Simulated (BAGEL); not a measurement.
# singlet C4H4S: levels of theory compared

Wanted: a comparison of 5 runs (HF/STO-3G, HF/6-31G*, B3LYP/6-31G*, PBE0/6-31G*, RI-MP2/6-31G*) of singlet C4H4S. 

The calculation is run with BAGEL 1.2.2.

2 further runs of the same task are left out: 1 that didn't finish, 1 set aside as unsound or not needed.

### Step 1. The structure to begin with

C4H4S: 9 atoms, total charge 0, spin state singlet. SMILES of the parent species: `C=C/C=[C]\[S-]`. The coordinates come from a GFN2-xTB relaxation. This is one conformer, not always the lowest. That shape belongs to the parent species and isn't relaxed for this state.

Bond lengths: C1–C2 1.341 Å, C2–C3 1.431 Å, C3–C4 1.341 Å, C4–S5 1.641 Å, C1–H6 1.081 Å, C1–H7 1.081 Å, C2–H8 1.086 Å, C3–H9 1.092 Å. Angles: C1–C2–C3 125.9°, C2–C3–C4 126.1°, C3–C4–S5 138.9°, C1–C2–H8 119.0°, C3–C2–H8 115.2°, C2–C1–H6 121.7°, C2–C1–H7 122.2°, C2–C3–H9 116.1°, C4–C3–H9 117.8°, H6–C1–H7 116.0°.

### Step 2. A single-point energy at HF/STO-3G (density fitting with qzvpp-jkfit) (run 1)

input.json

```json
{ "bagel": [

{
  "title": "molecule",
  "basis": "sto-3g",
  "df_basis": "qzvpp-jkfit",
  "angstrom": "true",
  "geometry": [
    { "atom": "C", "xyz": [      -0.503040,       1.486590,       0.426300 ] },
    { "atom": "C", "xyz": [       0.207500,       0.410260,       0.059780 ] },
    { "atom": "C", "xyz": [      -0.313800,      -0.904190,      -0.157270 ] },
    { "atom": "C", "xyz": [       0.392770,      -1.983840,      -0.522970 ] },
    { "atom": "S", "xyz": [       1.944510,      -2.386410,      -0.874190 ] },
    { "atom": "H", "xyz": [      -1.569500,       1.434160,       0.592470 ] },
    { "atom": "H", "xyz": [      -0.047010,       2.454880,       0.575940 ] },
    { "atom": "H", "xyz": [       1.277790,       0.513420,      -0.092040 ] },
    { "atom": "H", "xyz": [      -1.389230,      -1.024880,      -0.008020 ] }
  ]
},

{
  "title": "hf"
},

{
  "title": "print",
  "file": "orbitals.molden",
  "orbitals": "true"
}

]}
```

Started as:

```sh
$ BAGEL_NUM_THREADS=1 BAGEL input.json > input.out
```

The log of the run:

```text
* using 1 threads per process

  ===============================================================
  ===============================================================

  *** Geometry ***

  { "atom" : "C", "xyz" : [     -0.950608,      2.809248,      0.805590 ] },
  { "atom" : "C", "xyz" : [      0.392118,      0.775279,      0.112968 ] },
  { "atom" : "C", "xyz" : [     -0.592996,     -1.708671,     -0.297197 ] },
  { "atom" : "C", "xyz" : [      0.742228,     -3.748914,     -0.988270 ] },
  { "atom" : "S", "xyz" : [      3.674591,     -4.509661,     -1.651980 ] },
  { "atom" : "H", "xyz" : [     -2.965925,      2.710170,      1.119606 ] },
  { "atom" : "H", "xyz" : [     -0.088836,      4.639051,      1.088369 ] },
  { "atom" : "H", "xyz" : [      2.414673,      0.970223,     -0.173930 ] },
  { "atom" : "H", "xyz" : [     -2.625264,     -1.936743,     -0.015156 ] },

  Number of auxiliary basis functions:      500

  Since a DF basis is specified, we compute 2- and 3-index integrals:
    o Being stored without compression. Storage requirement is 0.004 GB

  Number of basis functions:       33
  Number of electrons      :       44

    * METHOD: MOLECULE                             0.19

  *** RHF ***

  === Nuclear Repulsion ===
   172.9043584948

      * DIIS with orbital gradients will be used.

  === RHF iteration (sto-3g) ===
      0       -544.85974708          0.01503679           0.02
      1       -544.88714525          0.01432706           0.02
      2       -544.94656917          0.00169396           0.02
      3       -544.94883308          0.00049244           0.02
      4       -544.94904620          0.00027233           0.02
      5       -544.94912092          0.00009220           0.02
      6       -544.94912787          0.00003176           0.02
      7       -544.94912872          0.00001624           0.02
      8       -544.94912897          0.00000606           0.02
      9       -544.94912900          0.00000315           0.02
     10       -544.94912901          0.00000163           0.02
     11       -544.94912901          0.00000060           0.02
     12       -544.94912901          0.00000027           0.02
     13       -544.94912901          0.00000010           0.02
     14       -544.94912901          0.00000003           0.02
     15       -544.94912901          0.00000002           0.02
     16       -544.94912901          0.00000001           0.02
    * SCF iteration converged.

    * Permanent dipole moment:
           (    0.012719,     0.086249,     0.017113) a.u.

    * METHOD: HF                                   0.39

    * METHOD: PRINT                                0.00

  ===============================================================
```

Wall time 0.97 s (1 thread of Intel Xeon 6975P-C (Granite Rapids), shared host); peak memory 0.079 GiB.

### Step 3. The energy at HF/6-31G(d) (density fitting with qzvpp-jkfit, spherical functions) (run 2)

input.json

```json
{ "bagel" : [

{
  "title" : "molecule",
  "basis" : "6-31gs.json",
  "df_basis" : "qzvpp-jkfit",
  "angstrom" : true,
  "geometry" : [
    { "atom" : "C", "xyz" : [      -0.503040,       1.486590,       0.426300 ] },
    { "atom" : "C", "xyz" : [       0.207500,       0.410260,       0.059780 ] },
    { "atom" : "C", "xyz" : [      -0.313800,      -0.904190,      -0.157270 ] },
    { "atom" : "C", "xyz" : [       0.392770,      -1.983840,      -0.522970 ] },
    { "atom" : "S", "xyz" : [       1.944510,      -2.386410,      -0.874190 ] },
    { "atom" : "H", "xyz" : [      -1.569500,       1.434160,       0.592470 ] },
    { "atom" : "H", "xyz" : [      -0.047010,       2.454880,       0.575940 ] },
    { "atom" : "H", "xyz" : [       1.277790,       0.513420,      -0.092040 ] },
    { "atom" : "H", "xyz" : [      -1.389230,      -1.024880,      -0.008020 ] }
  ]
},

{ "title" : "hf" },

{ "title" : "print", "file" : "orbitals.molden", "orbitals" : true }

]}
```

The basis set 6-31G* is read from a file made from the Basis Set Exchange's data (not shown).

Started as:

```sh
$ BAGEL_NUM_THREADS=1 BAGEL input.json > input.out
```

The log of the run:

```text
* using 1 threads per process

  ===============================================================
  ===============================================================

  *** Geometry ***

  { "atom" : "C", "xyz" : [     -0.950608,      2.809248,      0.805590 ] },
  { "atom" : "C", "xyz" : [      0.392118,      0.775279,      0.112968 ] },
  { "atom" : "C", "xyz" : [     -0.592996,     -1.708671,     -0.297197 ] },
  { "atom" : "C", "xyz" : [      0.742228,     -3.748914,     -0.988270 ] },
  { "atom" : "S", "xyz" : [      3.674591,     -4.509661,     -1.651980 ] },
  { "atom" : "H", "xyz" : [     -2.965925,      2.710170,      1.119606 ] },
  { "atom" : "H", "xyz" : [     -0.088836,      4.639051,      1.088369 ] },
  { "atom" : "H", "xyz" : [      2.414673,      0.970223,     -0.173930 ] },
  { "atom" : "H", "xyz" : [     -2.625264,     -1.936743,     -0.015156 ] },

  Number of auxiliary basis functions:      500

  Since a DF basis is specified, we compute 2- and 3-index integrals:
    o Being stored without compression. Storage requirement is 0.027 GB

  Number of basis functions:       82
  Number of electrons      :       44

    * METHOD: MOLECULE                             0.20

  *** RHF ***

  === Nuclear Repulsion ===
   172.9043584948

      * DIIS with orbital gradients will be used.

  === RHF iteration (6-31gs.json) ===
      0       -551.07125868          0.01369150           0.06
      1       -551.16473086          0.00735604           0.05
      2       -551.19074161          0.00222674           0.05
      3       -551.19473794          0.00079932           0.05
      4       -551.19523614          0.00030978           0.05
      5       -551.19539356          0.00014951           0.05
      6       -551.19541859          0.00007588           0.05
      7       -551.19542557          0.00002339           0.05
      8       -551.19542641          0.00000805           0.05
      9       -551.19542649          0.00000457           0.06
     10       -551.19542652          0.00000205           0.05
     11       -551.19542652          0.00000110           0.05
     12       -551.19542653          0.00000044           0.05
     13       -551.19542653          0.00000026           0.05
     14       -551.19542653          0.00000011           0.04
     15       -551.19542653          0.00000005           0.04
     16       -551.19542653          0.00000004           0.04
     17       -551.19542653          0.00000003           0.04
     18       -551.19542653          0.00000002           0.04
     19       -551.19542653          0.00000001           0.04
     20       -551.19542653          0.00000001           0.04
    * SCF iteration converged.

    * Permanent dipole moment:
           (    0.526085,    -0.529152,    -0.210295) a.u.

    * METHOD: HF                                   1.16

    * METHOD: PRINT                                0.01

  ===============================================================
```

It took 1.7 s on 1 thread of Intel Xeon 6975P-C (Granite Rapids), shared host; peak memory 0.12 GiB.

Runs 3 to 4 aren't shown in full; the table further down has their settings and results.

### Step 4. The energy at RI-MP2/6-31G(d) (density fitting with qzvpp-jkfit, spherical functions) (run 5)

calc.json

```json
{ "bagel": [

{
  "title": "molecule",
  "basis": "6-31gs.json",
  "df_basis": "qzvpp-jkfit",
  "angstrom": true,
  "geometry": [
    { "atom": "C", "xyz": [      -0.503040,       1.486590,       0.426300 ] },
    { "atom": "C", "xyz": [       0.207500,       0.410260,       0.059780 ] },
    { "atom": "C", "xyz": [      -0.313800,      -0.904190,      -0.157270 ] },
    { "atom": "C", "xyz": [       0.392770,      -1.983840,      -0.522970 ] },
    { "atom": "S", "xyz": [       1.944510,      -2.386410,      -0.874190 ] },
    { "atom": "H", "xyz": [      -1.569500,       1.434160,       0.592470 ] },
    { "atom": "H", "xyz": [      -0.047010,       2.454880,       0.575940 ] },
    { "atom": "H", "xyz": [       1.277790,       0.513420,      -0.092040 ] },
    { "atom": "H", "xyz": [      -1.389230,      -1.024880,      -0.008020 ] }
  ]
},

{ "title": "hf" },

{ "title": "mp2", "ncore": 9 }

]}
```

The basis set 6-31G* is read from a file made from the Basis Set Exchange's data (not shown).

Started as:

```sh
$ BAGEL_NUM_THREADS=1 BAGEL calc.json > calc.out
```

The log of the run:

```text
* using 1 threads per process

  ===============================================================
  ===============================================================

  *** Geometry ***

  { "atom" : "C", "xyz" : [     -0.950608,      2.809248,      0.805590 ] },
  { "atom" : "C", "xyz" : [      0.392118,      0.775279,      0.112968 ] },
  { "atom" : "C", "xyz" : [     -0.592996,     -1.708671,     -0.297197 ] },
  { "atom" : "C", "xyz" : [      0.742228,     -3.748914,     -0.988270 ] },
  { "atom" : "S", "xyz" : [      3.674591,     -4.509661,     -1.651980 ] },
  { "atom" : "H", "xyz" : [     -2.965925,      2.710170,      1.119606 ] },
  { "atom" : "H", "xyz" : [     -0.088836,      4.639051,      1.088369 ] },
  { "atom" : "H", "xyz" : [      2.414673,      0.970223,     -0.173930 ] },
  { "atom" : "H", "xyz" : [     -2.625264,     -1.936743,     -0.015156 ] },

  Number of auxiliary basis functions:      500

  Since a DF basis is specified, we compute 2- and 3-index integrals:
    o Being stored without compression. Storage requirement is 0.027 GB

  Number of basis functions:       82
  Number of electrons      :       44

    * METHOD: MOLECULE                             0.25

  *** RHF ***

  === Nuclear Repulsion ===
   172.9043584948

      * DIIS with orbital gradients will be used.

  === RHF iteration (6-31gs.json) ===
      0       -551.07125868          0.01369150           0.07
      1       -551.16473086          0.00735604           0.06
      2       -551.19074161          0.00222674           0.06
      3       -551.19473794          0.00079932           0.06
      4       -551.19523614          0.00030978           0.06
      5       -551.19539356          0.00014951           0.06
      6       -551.19541859          0.00007588           0.06
      7       -551.19542557          0.00002339           0.06
      8       -551.19542641          0.00000805           0.08
      9       -551.19542649          0.00000457           0.06
     10       -551.19542652          0.00000205           0.06
     11       -551.19542652          0.00000110           0.07
     12       -551.19542653          0.00000044           0.06
     13       -551.19542653          0.00000026           0.06
     14       -551.19542653          0.00000011           0.06
     15       -551.19542653          0.00000005           0.06
     16       -551.19542653          0.00000004           0.06
     17       -551.19542653          0.00000003           0.06
     18       -551.19542653          0.00000002           0.06
     19       -551.19542653          0.00000001           0.06
     20       -551.19542653          0.00000001           0.06
    * SCF iteration converged.

    * Permanent dipole moment:
           (    0.526085,    -0.529152,    -0.210295) a.u.

    * METHOD: HF                                   1.47

  *** RHF ***

  === Nuclear Repulsion ===
   172.9043584948

      * DIIS with orbital gradients will be used.

  === RHF iteration (6-31gs.json) ===
      0       -551.19542653          0.00000001           0.06
    * SCF iteration converged.

    * Permanent dipole moment:
           (    0.526085,    -0.529152,    -0.210295) a.u.

  === DF-MP2 calculation ===

    * freezing 9 orbitals
    * 3-index integral transformation done
    * assembly done

      MP2 correlation energy:   -0.6275039028      0.04

      MP2 total energy:       -551.8229304295

    * METHOD: MP2                                  0.17

  ===============================================================
```

Run time: 2.2 s. Hardware: 1 thread of Intel Xeon 6975P-C (Granite Rapids), shared host; peak memory 0.12 GiB.

### Step 5. All runs side by side

```
run                                                                  level  frozen core orbitals  energy (Eh)  dipole moment (D)  HOMO energy (eV)  LUMO energy (eV)  wall time
  1                           HF/STO-3G (density fitting with qzvpp-jkfit)                     –  -544.949129               0.23             -5.57              4.11     0.97 s
  2      HF/6-31G* (density fitting with qzvpp-jkfit, spherical functions)                     –  -551.195427               1.97             -8.16              0.38      1.7 s
  3   B3LYP/6-31G* (density fitting with qzvpp-jkfit, spherical functions)                     –  -552.916177               1.25             -5.76             -3.54       13 s
  4    PBE0/6-31G* (density fitting with qzvpp-jkfit, spherical functions)                     –  -552.565669               1.31             -6.02             -3.41       10 s
  5  RI-MP2/6-31G* (density fitting with qzvpp-jkfit, spherical functions)                     9  -551.822930                  –                 –                 –      2.2 s
```

### Step 6. Outcome

| quantity | value |
| --- | --- |
| run 5: total energy | -551.82293 Eh |
| run 5: correlation energy (9 core orbitals frozen) | -627.5 mEh |

What this shows: Over runs 1, 2, 3, 4 the dipole moment (its size) runs from 0.23 D (HF/STO-3G) to 1.97 D (HF/6-31G*). Over runs 1, 2, 3, 4 the HOMO–LUMO gap runs from 2.22 eV (B3LYP/6-31G*) to 9.69 eV (HF/STO-3G). The two ends differ in method and basis. Totals of different functionals can't be ranked against each other. In run 1 the basis is minimal, so the values are rough. All runs together took 28 s, the longest 13 s.
